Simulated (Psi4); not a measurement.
# CH2FO (SMILES [O]CF): U-wB97M-V/6-311+G(d,p) (sweep point 7)

What is the energy change on altering one bond length of CH2FO at U-wB97M-V/6-311+G** (sweep point 7)? 

The calculation is run with Psi4 1.11.

## (1) The molecule

CH2FO has 5 atoms, charge 0, and is taken as a doublet. SMILES: `[O]CF`. The shape is that of a PBE0-D4/def2-TZVP optimisation.

Bond lengths: O1–C2 1.303 Å, C2–F3 1.376 Å, C2–H4 1.109 Å, C2–H5 1.109 Å. Angles: O1–C2–F3 115.4°, O1–C2–H4 109.4°, O1–C2–H5 109.4°, F3–C2–H4 107.5°, F3–C2–H5 107.5°, H4–C2–H5 107.3°.

## (2) The energy at U-wB97M-V/6-311+G(d,p) (sweep point 7)

The input, job.dat:

```
memory 1600 mb

molecule molecule1 {
  0 2
  O     -1.122700     0.202700     0.610000
  C     -0.009600    -0.012300    -0.033000
  F      1.105500    -0.174700     0.757200
  H     -0.112900    -0.924800    -0.655200
  H      0.189500     0.835500    -0.720300
  symmetry c1
}

set reference uks
set puream true
set scf_type pk
set dft_radial_points 99
set dft_spherical_points 590
set maxiter 150

energy_value, wavefunction = energy("wb97m-v/6-311+G**", return_wfn=True)
print_variables()
```

Launch:

```console
psi4 job.dat job.out -n 1
```

job.out:

```text
[...]
  Running in c1 symmetry.
[...]
  Nuclear repulsion =   72.124732316924849
[...]
  Multiplicity = 2
[...]
  Nalpha       = 13
  Nbeta        = 12
[...]
    Number of basis functions: 78
[...]
   @UKS iter   1:  -214.18073581214978   -4.81937e-01   6.43510e-03 ADIIS/DIIS
[...]
   @UKS iter  10:  -214.30159266252403   -6.08398e-08   6.08107e-07 DIIS
[...]
   @S^2 Observed:                7.542083983E-01
[...]
    Orbital Energies [Eh]
    ---------------------
    Alpha Occupied:
       1A    -24.907782     2A    -19.417324     3A    -10.495846
       4A     -1.360736     5A     -1.214289     6A     -0.812730
       7A     -0.674236     8A     -0.657435     9A     -0.624852
      10A     -0.534484    11A     -0.512989    12A     -0.465139
      13A     -0.442363
    Alpha Virtual:
      14A      0.037229    15A      0.062923    16A      0.067146
      17A      0.069426    18A      0.200081    19A      0.207945
      20A      0.231001    21A      0.233026    22A      0.242653
      23A      0.271193    24A      0.315144    25A      0.319074
[...]
  @UKS Final Energy:  -214.30159266252403
   => Energetics <=
    Nuclear Repulsion Energy =             72.1247323169248489
    One-Electron Energy =                -437.8839703431226553
    Two-Electron Energy =                 169.5606482514625668
    DFT Exchange-Correlation Energy =     -18.2061221925790768
    Empirical Dispersion Energy =           0.0000000000000000
    VV10 Nonlocal Energy =                  0.1031193047902728
    Total Energy =                       -214.3015926625240297
[...]
 Multipole Moments:
 ------------------------------------------------------------------------------------
     Multipole            Electronic (a.u.)      Nuclear  (a.u.)        Total (a.u.)
 ------------------------------------------------------------------------------------
 L = 1.  Multiply by 2.5417464519 to convert [e a0] to [Debye]
 Dipole X            :          1.0250005           -1.0339204           -0.0089199
 Dipole Y            :         -0.1203985            0.0880700           -0.0323285
 Dipole Z            :          1.5114050           -2.4280916           -0.9166867
 Magnitude           :                                                    0.9172999
[...]
```

Wall time 58 s (1 thread of AMD EPYC 9R14 (Zen 4), shared host); peak memory 1 GiB.

## (3) The distorted shape at the same level

The input, ch2fo.inp:

```
memory 1600 mb

molecule mol {
  0 2
  O     -1.345325     0.245701     0.738603
  C     -0.009600    -0.012300    -0.033000
  F      1.105500    -0.174700     0.757200
  H     -0.112900    -0.924800    -0.655200
  H      0.189500     0.835500    -0.720300
  symmetry c1
}

set basis 6-311+G**
set reference uks
set puream true
set scf_type pk
set dft_radial_points 99
set dft_spherical_points 590
set maxiter 150

energy('wb97m-v')
```

Launch:

```console
psi4 -i ch2fo.inp -o ch2fo.out -n 1
```

ch2fo.out:

```text
[...]
  Running in c1 symmetry.
[...]
  Nuclear repulsion =   66.934803206343460
[...]
  Multiplicity = 2
[...]
  Nalpha       = 13
  Nbeta        = 12
[...]
    Number of basis functions: 78
[...]
   @UKS iter   1:  -214.15697401788194   -7.97519e-01   5.77485e-03 DIIS/ADIIS
[...]
   @UKS iter  10:  -214.27216516198374   -5.60462e-08   6.03855e-07 DIIS
[...]
   @S^2 Observed:                7.545428306E-01
[...]
    Orbital Energies [Eh]
    ---------------------
    Alpha Occupied:
       1A    -24.927078     2A    -19.427039     3A    -10.509382
       4A     -1.369239     5A     -1.135965     6A     -0.827235
       7A     -0.647769     8A     -0.645366     9A     -0.607746
      10A     -0.533190    11A     -0.503919    12A     -0.466321
      13A     -0.461360
    Alpha Virtual:
      14A      0.036759    15A      0.062306    16A      0.065390
      17A      0.066045    18A      0.168140    19A      0.198700
      20A      0.204856    21A      0.230175    22A      0.232744
      23A      0.244876    24A      0.261246    25A      0.311911
[...]
  @UKS Final Energy:  -214.27216516198374
   => Energetics <=
    Nuclear Repulsion Energy =             66.9348032063434601
    One-Electron Energy =                -427.6356029250533197
    Two-Electron Energy =                 164.4363163496483082
    DFT Exchange-Correlation Energy =     -18.1112198009936520
    Empirical Dispersion Energy =           0.0000000000000000
    VV10 Nonlocal Energy =                  0.1035380080714743
    Total Energy =                       -214.2721651619837360
[...]
 Multipole Moments:
 ------------------------------------------------------------------------------------
     Multipole            Electronic (a.u.)      Nuclear  (a.u.)        Total (a.u.)
 ------------------------------------------------------------------------------------
 L = 1.  Multiply by 2.5417464519 to convert [e a0] to [Debye]
 Dipole X            :          1.1329168           -0.9669544            0.1659624
 Dipole Y            :         -0.1370335            0.0751352           -0.0618982
 Dipole Z            :          1.5633693           -2.4667757           -0.9034063
 Magnitude           :                                                    0.9206074
[...]
```

Wall time 58 s (1 thread of AMD EPYC 9R14 (Zen 4), shared host); peak memory 1 GiB.

## (4) Summary of results

At U-wB97M-V/6-311+G** (sweep point 7):

| quantity | value |
| --- | --- |
| first shape: total energy | -214.30159 Eh |
| first shape: dipole moment | 2.33 D |
| first shape: HOMO energy (highest over α and β) | -11.94 eV |
| first shape: LUMO energy (lowest over α and β) | -2.29 eV |
| first shape: ⟨S²⟩ | 0.754 |
| distorted shape: total energy | -214.27217 Eh |
| distorted shape: dipole moment | 2.34 D |
| distorted shape: HOMO energy (highest over α and β) | -11.69 eV |
| distorted shape: LUMO energy (lowest over α and β) | -1.99 eV |
| distorted shape: ⟨S²⟩ | 0.755 |
| energy change with the O1–C2 bond stretched from 1.303 to 1.564 Å | 0.801 eV |

In words: With the O1–C2 bond stretched from 1.303 to 1.564 Å the energy rises by 0.80 eV (77.3 kJ/mol). The first shape isn't relaxed at this level, so the change isn't measured from a minimum.
